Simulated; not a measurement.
Born–Oppenheimer molecular dynamics of AlClH3 (5 atoms, charge 0, multiplicity 2). It starts at the highest image of a converged band. Of that band: A vibrational analysis at the climbing image gives 2 clearly imaginary modes (468i, 354i cm⁻¹): a point of higher order, so a lower path passes nearby.

All numbers below come from an electronic-structure code, UKS r2SCANh-D4/def2-SVP.

| Property | Result |
| --- | --- |
| ensemble | NVE (velocity Verlet) |
| time step | 0.5 fs |
| steps asked | 200 |
| starting velocities drawn for | 300 K |
| seed | 3674 |

Frames 2.5 fs apart, positions in Å.

Velocities at 25 fs (Å/ps):

```
Al -1.34 1.16 9.68
Cl 0.17 -1.51 -9.38
H 10.17 -3.86 4.22
H 19.15 -7.63 11.73
H 0.84 33.34 54.68
```

```xyz
5
Properties=species:S:1:pos:R:3 time_fs=25 energy_less_start_eV=-0.436 T=1424
Al 0.009 -0.019 0.126
Cl -0.006 -0.018 2.475
H 1.331 0.255 -0.687
H -1.445 0.272 -0.513
H 0.067 0.443 4.495
5
Properties=species:S:1:pos:R:3 time_fs=27.5 energy_less_start_eV=-0.619 T=1897
Al 0.006 -0.015 0.152
Cl -0.006 -0.021 2.449
H 1.358 0.235 -0.670
H -1.391 0.242 -0.480
H 0.070 0.528 4.640
5
Properties=species:S:1:pos:R:3 time_fs=30 energy_less_start_eV=-0.765 T=2273
Al 0.003 -0.009 0.182
Cl -0.005 -0.026 2.420
H 1.375 0.195 -0.634
H -1.356 0.198 -0.454
H 0.072 0.618 4.799
5
Properties=species:S:1:pos:R:3 time_fs=32.5 energy_less_start_eV=-0.919 T=2669
Al 0.002 -0.002 0.216
Cl -0.004 -0.031 2.388
H 1.377 0.137 -0.577
H -1.371 0.145 -0.450
H 0.075 0.710 4.966
5
Properties=species:S:1:pos:R:3 time_fs=35 energy_less_start_eV=-0.992 T=2858
Al 0.003 0.005 0.252
Cl -0.003 -0.035 2.354
H 1.371 0.068 -0.508
H -1.419 0.086 -0.461
H 0.079 0.803 5.135
5
Properties=species:S:1:pos:R:3 time_fs=37.5 energy_less_start_eV=-0.919 T=2669
Al 0.002 0.013 0.287
Cl -0.002 -0.041 2.321
H 1.373 -0.006 -0.440
H -1.457 0.023 -0.468
H 0.082 0.897 5.305
5
Properties=species:S:1:pos:R:3 time_fs=40 energy_less_start_eV=-0.765 T=2272
Al 0.000 0.022 0.319
Cl -0.001 -0.045 2.289
H 1.392 -0.078 -0.382
H -1.453 -0.039 -0.455
H 0.085 0.990 5.475
5
Properties=species:S:1:pos:R:3 time_fs=42.5 energy_less_start_eV=-0.569 T=1767
Al -0.004 0.029 0.344
Cl 0.000 -0.051 2.264
H 1.420 -0.143 -0.336
H -1.406 -0.091 -0.423
H 0.088 1.083 5.644
5
Properties=species:S:1:pos:R:3 time_fs=45 energy_less_start_eV=-0.347 T=1196
Al -0.009 0.036 0.359
Cl 0.001 -0.056 2.245
H 1.440 -0.194 -0.297
H -1.344 -0.131 -0.387
H 0.091 1.176 5.813
5
Properties=species:S:1:pos:R:3 time_fs=47.5 energy_less_start_eV=-0.223 T=876
Al -0.011 0.041 0.361
Cl 0.002 -0.061 2.237
H 1.442 -0.225 -0.265
H -1.312 -0.156 -0.374
H 0.095 1.269 5.981
5
Properties=species:S:1:pos:R:3 time_fs=50 energy_less_start_eV=-0.311 T=1103
Al -0.011 0.045 0.352
Cl 0.003 -0.066 2.240
H 1.427 -0.234 -0.244
H -1.336 -0.169 -0.399
H 0.098 1.362 6.149
5
Properties=species:S:1:pos:R:3 time_fs=52.5 energy_less_start_eV=-0.492 T=1569
Al -0.009 0.048 0.331
Cl 0.003 -0.071 2.253
H 1.411 -0.222 -0.244
H -1.391 -0.164 -0.448
H 0.101 1.454 6.316
```

Of the whole run (100 fs, mean temperature of the second half 1786 K): The conserved energy stayed within 0.13 meV per atom of its start (net change -0.02 meV per atom), so the integration is sound. The kinetic energy rose, since the run started high on the potential surface and went downhill. It ends in pieces (AlClH2 + H), so much of that is their flight and rotation, not heat. A run of 0.1 ps of so small a system gives no equilibrium averages.

Time of the run: 6.5 min on 1 thread of Intel(R) Xeon(R) Platinum 8488C (Sapphire Rapids), on a shared host, peak memory 0.17 GiB.
